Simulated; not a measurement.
Input file:

```yaml
crystal:
  periodic: [false, false, false]
  atoms:
    - {symbol: Be, position_ang: [0.000000, -0.176213, -0.016749]}
    - {symbol: H, position_ang: [0.000000, 0.681060, -0.752944]}
    - {symbol: H, position_ang: [0.000000, 0.894490, 0.902696]}
basis:
  gaussian: {orbitals: cc-pVTZ-DK}
total_charge: 1
magnetization: {spin_polarized: false, initial_magnetization: 1}
correlation: {method: sc_nevpt2, electrons: outside_noble_gas, active_space: {window: {electrons: 3, orbitals: 3}, states: [{multiplicity: 3, weights: [0]}]}}
```

```sh
$ dft run in.yaml --threads 1 --pin off --events-out ev --progress --plain --max-ram 2393MiB
```

(1) How does this run end?

Results:

(1) Refused. The input was made wrong on purpose (impossible set of states or weights), so the run isn't a sound calculation of what was asked.
```
Error: set 0 asks for 1 states and needs as many positive weights; it has [0.0]
```

Timing: the run behind this (3 atoms in its input) lasted 0.03 s of wall time on one thread of Arm Neoverse V1. The host was shared, so the time is rough. The program was a development build.
